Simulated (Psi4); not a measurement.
**CH3BCl (SMILES C[B]Cl): UHSE06/aug-cc-pVDZ**

Aim: the vertical doublet–quartet gap of CH3BCl at UHSE06/aug-cc-pVDZ, from 2 runs. 

The results are computed with Psi4 1.11.

2 further runs of the same task are left out: 2 that didn't finish.

## 1. The molecule

The species is CH3BCl (6 atoms), meant as a doublet with charge 0. As SMILES, `C[B]Cl`. The shape is that of a PBE0-D4/def2-TZVP optimisation.

Bond lengths: C1–B2 1.544 Å, B2–Cl3 1.727 Å, C1–H4 1.099 Å, C1–H5 1.095 Å, C1–H6 1.091 Å. Angles: C1–B2–Cl3 126.1°, B2–C1–H4 106.5°, B2–C1–H5 113.2°, B2–C1–H6 113.0°, H4–C1–H5 107.2°, H4–C1–H6 106.6°, H5–C1–H6 109.9°.

## 2. Energy and forces at UHSE06/aug-cc-pVDZ

ch3bcl.in reads:

```
memory 2.2 GB

molecule {
  0 2
  C     -0.289900     0.325200    -0.312400
  B      0.195300    -1.059500     0.167700
  Cl     1.467800    -1.355700     1.297800
  H     -1.073500     0.641700     0.390700
  H      0.494200     1.088800    -0.289700
  H     -0.752000     0.295400    -1.300400
  units angstrom
  symmetry c1
}

set reference uks
set puream true
set e_convergence 1e-09
set d_convergence 1e-08
set scf_type pk
set dft_radial_points 99
set dft_spherical_points 590
set maxiter 100

result, w = gradient("hse06/aug-cc-pVDZ", return_wfn=True)
```

Run with:

```sh
$ psi4 -n 1 ch3bcl.in ch3bcl.out
```

ch3bcl.out:

```text
[...]
  Running in c1 symmetry.
[...]
  Nuclear repulsion =   76.029351716677795
[...]
  Multiplicity = 2
[...]
  Nalpha       = 16
  Nbeta        = 15
[...]
    Number of basis functions: 100
[...]
   @UKS iter   1:  -524.39220528683006   -1.25592e-01   7.83607e-03 DIIS/ADIIS
[...]
   @UKS iter  13:  -524.72962813582035   -3.52429e-12   4.08492e-09 DIIS
[...]
   @S^2 Observed:                7.524827041E-01
[...]
    Orbital Energies [Eh]
    ---------------------
    Alpha Occupied:
       1A   -101.723064     2A    -10.216482     3A     -9.533190
       4A     -7.263151     5A     -7.258554     6A     -7.257208
       7A     -6.844925     8A     -0.863572     9A     -0.728239
      10A     -0.491462    11A     -0.427810    12A     -0.420999
      13A     -0.394943    14A     -0.353870    15A     -0.344560
      16A     -0.195371
    Alpha Virtual:
      17A     -0.067483    18A     -0.009602    19A      0.013679
      20A      0.016263    21A      0.017725    22A      0.040292
      23A      0.050213    24A      0.053263    25A      0.078590
[...]
  @UKS Final Energy:  -524.72962813582035
   => Energetics <=
    Nuclear Repulsion Energy =             76.0293517166777946
    One-Electron Energy =                -871.9316778116952946
    Two-Electron Energy =                 300.8513090425297491
    DFT Exchange-Correlation Energy =     -29.6786110833325552
    Empirical Dispersion Energy =           0.0000000000000000
    VV10 Nonlocal Energy =                  0.0000000000000000
    Total Energy =                       -524.7296281358203487
[...]
 Multipole Moments:
 ------------------------------------------------------------------------------------
     Multipole            Electronic (a.u.)      Nuclear  (a.u.)        Total (a.u.)
 ------------------------------------------------------------------------------------
 L = 1.  Multiply by 2.5417464519 to convert [e a0] to [Debye]
 Dipole X            :          3.3294848           -3.5303973           -0.2009125
 Dipole Y            :         -4.4779843            4.9722252            0.4942409
 Dipole Z            :          2.9609447           -3.1260542           -0.1651095
 Magnitude           :                                                    0.5584811
[...]
  -Total Gradient:
     Atom            X                  Y                   Z
    ------   -----------------  -----------------  -----------------
       1       -0.001026765931     0.001775770161    -0.000357394038
       2        0.005164241283     0.000293131815     0.004511705788
       3       -0.005758059791     0.001400964324    -0.005165475458
       4        0.002670768343    -0.000959708987    -0.002389714342
       5       -0.002915835261    -0.002735659188    -0.000195843891
       6        0.001872667316     0.000234046616     0.003600138912
[...]
```

Run time: 1.8 min. Hardware: 1 thread of AMD EPYC 7R43 (Zen 3), shared host; peak memory 1.1 GiB.

## 3. The quartet

run.py reads:

```python
import psi4

psi4.set_memory(2200000000)
psi4.set_num_threads(1)
psi4.set_output_file('run.log', False)

m = psi4.geometry("""
0 4
C     -0.289900     0.325200    -0.312400
B      0.195300    -1.059500     0.167700
Cl     1.467800    -1.355700     1.297800
H     -1.073500     0.641700     0.390700
H      0.494200     1.088800    -0.289700
H     -0.752000     0.295400    -1.300400
symmetry c1
""")

options = {'basis': 'aug-cc-pVDZ', 'reference': 'uks', 'puream': True, 'e_convergence': 1e-09, 'd_convergence': 1e-08, 'scf_type': 'pk', 'dft_radial_points': 99, 'dft_spherical_points': 590, 'maxiter': 100}
psi4.set_options(options)

e, wfn = psi4.gradient("hse06", molecule=m, return_wfn=True)
psi4.oeprop(wfn, "QUADRUPOLE", "WIBERG_LOWDIN_INDICES", "MAYER_INDICES", title="HSE06")
print('gradient / Eh bohr^-1')
print(e.np.round(6))
print(f'energy = {wfn.energy():.10f} Eh')
```

Run with:

```sh
$ python run.py
```

run.log:

```text
[...]
  Running in c1 symmetry.
[...]
  Nuclear repulsion =   76.029351716677795
[...]
  Multiplicity = 4
[...]
  Nalpha       = 17
  Nbeta        = 14
[...]
    Number of basis functions: 100
[...]
   @UKS iter   1:  -524.01017781189296    2.56435e-01   9.01015e-03 DIIS/ADIIS
[...]
   @UKS iter  17:  -524.50795725125920   -1.27329e-11   5.49590e-09 DIIS
[...]
   @S^2 Observed:                3.755575730E+00
[...]
  @UKS Final Energy:  -524.50795725125920
   => Energetics <=
    Nuclear Repulsion Energy =             76.0293517166777946
    One-Electron Energy =                -870.8809514799695535
    Two-Electron Energy =                 300.0046391806229735
    DFT Exchange-Correlation Energy =     -29.6609966685903359
    Empirical Dispersion Energy =           0.0000000000000000
    VV10 Nonlocal Energy =                  0.0000000000000000
    Total Energy =                       -524.5079572512591994
[...]
  -Total Gradient:
     Atom            X                  Y                   Z
    ------   -----------------  -----------------  -----------------
       1       -0.000857889775    -0.059355693154    -0.017861949970
       2        0.040760433192     0.065407405254     0.037902556313
       3       -0.034030449742    -0.010860441744    -0.028221073422
       4        0.002244229815    -0.003245245732    -0.008903757080
       5       -0.000603943255    -0.008191585369     0.004719055341
       6       -0.007507582944     0.016261475058     0.012365381371
[...]
 Multipole Moments:
 ------------------------------------------------------------------------------------
     Multipole            Electronic (a.u.)      Nuclear  (a.u.)        Total (a.u.)
 ------------------------------------------------------------------------------------
 L = 1.  Multiply by 2.5417464519 to convert [e a0] to [Debye]
 Dipole X            :          3.7185809           -3.5303973            0.1881835
 Dipole Y            :         -4.3515835            4.9722252            0.6206417
 Dipole Z            :          3.3326751           -3.1260542            0.2066209
 Magnitude           :                                                    0.6806624
 L = 2.  Multiply by 1.3450342976 to convert [e a0^2] to [Debye ang]
 Quadrupole XX       :        -99.7787306           80.4920468          -19.2866838
 Quadrupole XY       :         62.1528542          -64.2517484           -2.0988942
[...]
```

On the terminal:

```text
gradient / Eh bohr^-1
[[-0.000858 -0.059356 -0.017862]
 [ 0.04076   0.065407  0.037903]
 [-0.03403  -0.01086  -0.028221]
 [ 0.002244 -0.003245 -0.008904]
 [-0.000604 -0.008192  0.004719]
 [-0.007508  0.016261  0.012365]]
energy = -524.5079572513 Eh
```

Run time: 2.1 min. Hardware: 1 thread of AMD EPYC 7R43 (Zen 3), shared host; peak memory 1.1 GiB.

## 4. Results

Level: UHSE06/aug-cc-pVDZ.

```
                                        quantity          value
                           doublet: total energy  -524.72963 Eh
                          doublet: dipole moment         1.42 D
     doublet: HOMO energy (highest over α and β)       -5.32 eV
      doublet: LUMO energy (lowest over α and β)       -1.84 eV
                                   doublet: ⟨S²⟩          0.752
               doublet: largest force on an atom     0.404 eV/Å
                           quartet: total energy  -524.50796 Eh
                          quartet: dipole moment         1.73 D
     quartet: HOMO energy (highest over α and β)       -3.25 eV
                                   quartet: ⟨S²⟩          3.756
               quartet: largest force on an atom     4.416 eV/Å
vertical energy of the quartet above the doublet       6.032 eV
```

**Reading.** At this shape the quartet lies 6.03 eV (582 kJ/mol) above the doublet. The largest force (doublet) is 0.40 eV/Å: the shape isn't a stationary point for this species at this level.
